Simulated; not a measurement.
C6H7N can be A, `Cc1cccnc1`, or B, `Cc1ccncc1`.

Computed with an electronic-structure code on PBE0-D4/def2-TZVP structures; ΔE is electronic, products minus reactants. CCSD(T)/CBS is the MP2 limit (def2-TZVPP, def2-QZVPP) plus CCSD(T) − MP2 in def2-TZVPP, frozen cores. DFT in def2-TZVPP. B3LYP here is the variant with VWN-RPA as its local correlation; programs differ in this.

Q: Which isomer does CCSD(T)/CBS put lower? Give the gap. (Estimate.)

A: the program gave: B, by 0.7 kcal/mol.

Q: Give E(B) − E(A) in kcal/mol with CCSD(T)/def2-TZVPP, ωB97M-V, PBE0-D4, LDA (SPW92), CCSD(T)/def2-SVP, BLYP-D4, B3LYP. (Best estimate.)

A: Computed: CCSD(T)/def2-TZVPP -0.6, ωB97M-V -0.7, PBE0-D4 -0.6, LDA (SPW92) -0.5, CCSD(T)/def2-SVP -0.5, BLYP-D4 -0.6, B3LYP -0.6. None reverses the order clearly.

Q: Does the order hold for the free energy at 298.15 K (harmonic terms from PBE0-D4)? (Best estimate.)

A: the program gave: Yes: G(B) − G(A) = -1.0 kcal/mol. Modes under 60 cm⁻¹, often nearly free rotors, make the harmonic entropy too high.

Largest T1 diagnostic: 0.012.

Leaving LDA and LC-ωPBE aside and taking each functional with its dispersion term where it has one, the values, not all of them listed here, spread over 0.3 kcal/mol, from BHLYP-D4 to PBE-D4.

Wall-clock times of runs on species here (14 atoms): LC-wPBE/def2-TZVPP single point (2 runs), 4.2 to 15 s each; PBE0-D4/def2-TZVP vibrational analysis (2 runs), 2.3 to 2.9 min each. They ran on one NVIDIA H100 GPU, with 2 threads of AMD EPYC 7R13. The hosts and some GPUs were shared with other jobs. The program was a development build.
